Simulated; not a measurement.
Reaction: B2F4 (SMILES FB(F)B(F)F) → 2 BF2 (SMILES [B](F)F, doublet) (the B-B bond breaks)
Each species at its own B3LYP-D3(BJ)/def2-TZVP minimum, one conformer.

Property: bond dissociation energy (0 K, harmonic B3LYP-D3(BJ) zero-point energies), in kcal/mol. UHF or UKS for unpaired electrons; spin-orbit terms are left out. CBS(X,Y): correlation extrapolated as X^-3, Hartree-Fock from the larger set (Q,5: extrapolated as (X+1)exp(-9√X)). A bracket is a step between two methods taken in the basis named. The functionals are non-relativistic, so their misses hold any scalar relativity. Double hybrids freeze cores in their MP2 part. 'core' is core correlation in cc-pwCVTZ, 'X2C' scalar relativity in cc-pVTZ-DK, both at CCSD(T).

CCSD(T)/CBS(cc-pVQZ,cc-pV5Z) + [CCSDT(Q) - CCSD(T)]/cc-pVDZ + core + X2C gives 102.3 kcal/mol.

### Question
How far off this value is PBE/def2-TZVPD, in which direction, and which of these levels come nearer: r2SCAN/def2-TZVPD, PBE0/def2-TZVPD, wB97M-V/def2-TZVPD, B2PLYP/def2-TZVPD, CCSD(T)/CBS(cc-pVQZ,cc-pV5Z) + core + X2C?

### Answer
PBE gives 96.3 kcal/mol, 6.0 kcal/mol below it. Differences of the others: r2SCAN/def2-TZVPD -9.0; PBE0/def2-TZVPD -4.9; wB97M-V/def2-TZVPD 1.9; B2PLYP/def2-TZVPD -3.6; CCSD(T)/CBS(cc-pVQZ,cc-pV5Z) + core + X2C 0.0 kcal/mol. Nearer than PBE: PBE0/def2-TZVPD, wB97M-V/def2-TZVPD, B2PLYP/def2-TZVPD, CCSD(T)/CBS(cc-pVQZ,cc-pV5Z) + core + X2C.
